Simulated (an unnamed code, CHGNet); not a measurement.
**1T (CdI2-type) VSe2 (undistorted form, which takes a superstructure on cooling): properties by level of theory**

```csv
level (code),lattice constant a (Å),c axis length (Å)
CHGNet 0.3.0,3.365,6.352
LDA (unnamed code),?,?
rVV10 (unnamed code),?,6.229
```

**Question.** What belongs in the gaps?

**Answer.** 
- LDA (unnamed code), lattice constant a (Å): 3.253
- LDA (unnamed code), c axis length (Å): 5.950
- rVV10 (unnamed code), lattice constant a (Å): 3.383

Caveats: LDA has no dispersion term either, though it tends to give short spacings of layers, chains or molecules (LDA). The unnamed code's density-functional and Hartree–Fock values are scalar-relativistic unless marked +SOC, with PAW data made under PBE.

The computed numbers hold no vibrational or temperature effects.
